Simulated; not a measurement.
C$_{4}$H$_{5}$, charge +1, triplet, at a GFN2-xTB geometry of the parent state (a state made from the parent by changing its charge; the spin is typed, not shown lowest); CAM-B3LYP/3-21G.

Input for the program:
Input:
```yaml
crystal:
  periodic: [false, false, false]
  atoms:
    - {symbol: C, position_ang: [-0.01104778, 1.15299217, 0.29268087]}
    - {symbol: C, position_ang: [0.00606920, -1.07161673, 0.36284337]}
    - {symbol: C, position_ang: [0.77792320, 0.05175663, -0.24703001]}
    - {symbol: C, position_ang: [-0.77530873, 0.03948149, -0.25730269]}
    - {symbol: H, position_ang: [-0.01656875, 2.16285392, -0.07926104]}
    - {symbol: H, position_ang: [-0.00045853, -1.14950133, 1.44290558]}
    - {symbol: H, position_ang: [0.01698984, -2.03272552, -0.13990186]}
    - {symbol: H, position_ang: [1.48440418, 0.00352078, -1.05567554]}
    - {symbol: H, position_ang: [-1.47018212, -0.01982922, -1.07521641]}
basis:
  gaussian:
    orbitals: 3-21G.json
hamiltonian:
  xc: cam_b3lyp
total_charge: 1
magnetization: {spin_polarized: true, initial_magnetization: 2}
```
The basis file holds 3-21G in the JSON format of the Basis Set Exchange.

Question: Write the output that the program gives for this input, abridged.

Answer: 
```
Functional definition: CAM-B3LYP
619 factors; integrals over basis functions are off by at most 1.0e-3 eV
221 factors; integrals over basis functions are off by at most 5.9e-6 eV
mean field evaluation 1: about -4184.8866 eV, gradient 2.6e1 eV
mean field evaluation 2: about -4186.8980 eV, gradient 1.7e1 eV
mean field evaluation 4: about -4188.2906 eV, gradient 8.1e-1 eV
mean field evaluation 8: about -4188.3451 eV, gradient 6.7e-2 eV
mean field evaluation 16: about -4188.3452 eV, gradient 6.4e-5 eV
mean field -4188.34517336 eV, -153.9188461588 hartree, gradient 6.4e-5 eV, S^2 2.007855; 1 other end points of the search recorded, 0 dependent functions left out
reference -4188.34524958 eV, -153.9188489598 hartree; 15, 13 occupied and 31, 33 virtual orbitals, 619 factors
Total energy: -4188.34524958 eV, -153.9188489598 hartree
```
